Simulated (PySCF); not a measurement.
Input of a run (HF/cc-pVDZ geometry optimisation, gas phase (PySCF 2.14.0)), started from GFN2-xTB:
```
{"job": {"xc": "HF", "basis": "cc-pVDZ", "grid": 1, "kind": "geom"}, "charge": 0, "multiplicity": 1}
O      1.976972    -0.772508    -0.744666
C      1.164089    -0.465976     0.074057
C      0.093950     0.584981    -0.132353
C     -1.251896    -0.083006     0.020939
O     -1.681904    -0.501766     1.055098
H      1.111451    -0.943573     1.067765
H      0.206086     1.051612    -1.109237
H      0.208838     1.319103     0.667960
H     -1.814024    -0.182872    -0.924743
```

Output (energies in Eh, forces in Eh/bohr):
```
step   0  E = -265.65390078  max force = 0.018672
step   1  E = -265.65492756  max force = 0.005617
step   2  E = -265.65439014  max force = 0.010678
step   3  E = -265.65512067  max force = 0.005060
step   4  E = -265.65513393  max force = 0.004080
step   5  E = -265.65530936  max force = 0.000687
step   6  E = -265.65531325  max force = 0.001584
step   7  E = -265.65534851  max force = 0.000525
step   8  E = -265.65537503  max force = 0.000372
step   9  E = -265.65541035  max force = 0.000516
step  10  E = -265.65546066  max force = 0.000719
step  11  E = -265.65544963  max force = 0.002211
step  12  E = -265.65550819  max force = 0.000597
step  13  E = -265.65554453  max force = 0.000460
step  14  E = -265.65559346  max force = 0.000766
step  15  E = -265.65566485  max force = 0.001056
step  16  E = -265.65562390  max force = 0.003392
step  17  E = -265.65572042  max force = 0.000585
step  18  E = -265.65577183  max force = 0.000539
step  19  E = -265.65584323  max force = 0.000759
step  20  E = -265.65594601  max force = 0.001126
step  21  E = -265.65589543  max force = 0.003676
step  22  E = -265.65601661  max force = 0.000687
step  23  E = -265.65608180  max force = 0.000631
step  24  E = -265.65617112  max force = 0.001022
step  25  E = -265.65629898  max force = 0.001132
step  26  E = -265.65648544  max force = 0.001311
step  27  E = -265.65674771  max force = 0.001237
step  28  E = -265.65709166  max force = 0.002062
step  29  E = -265.65743696  max force = 0.002380
step  30  E = -265.65722664  max force = 0.006686
step  31  E = -265.65728971  max force = 0.005889
step  32  E = -265.65736039  max force = 0.004161
step  33  E = -265.65743867  max force = 0.002677
step  34  E = -265.65747894  max force = 0.000369
step  35  E = -265.65749985  max force = 0.000341
step  36  E = -265.65752504  max force = 0.000263
step  37  E = -265.65755372  max force = 0.000223
step  38  E = -265.65758241  max force = 0.000376
step  39  E = -265.65759986  max force = 0.000325
step  40  E = -265.65760339  max force = 0.000327
optimisation converged
```

**Question.** Summarise the run.

**Answer.** The energy falls by 2.3 kcal/mol over 41 energy and gradient evaluations, the largest force component goes from 0.0187 to 3.3e-04 Eh/bohr, and the atoms move by 0.496 Å rms after alignment. Among the bonds, O1=C2 and C4=O5 change most and about equally (-0.010 to -0.009 Å). Bonds longer at the end by more than 0.005 Å: 0 of 8; shorter: 2. Among the angles that change most is C2–C3–C4, from 108.0° to 113.7°. Among the dihedrals that turn most is H8–C3–C4–H9, from 135° to 60°. The energy rose by more than 1e-6 Eh at steps 2, 11, 16, 21 and 30. The first step brought 28 % of the lowering.

**Question.** What are the final bond lengths?

**Answer.** O1=C2 1.185 Å, C2–C3 1.511 Å, C3–C4 1.508 Å, C4=O5 1.185 Å, C2–H6 1.099 Å, C3–H7 1.092 Å, C3–H8 1.097 Å, C4–H9 1.103 Å. Numbering counts from 1 in the input's order; the species is malondialdehyde (`O=CCC=O`).

The run used 90 basis functions and 336 SCF cycles in all. Hardware: an Arm Neoverse V1 with one thread, shared host with 32 logical CPUs at a one-minute load of 8.8. Cost: 40 s wall, 0.39 GiB resident at most.

Whether it is a minimum is left open (no frequencies). The numbers are those of one conformer.
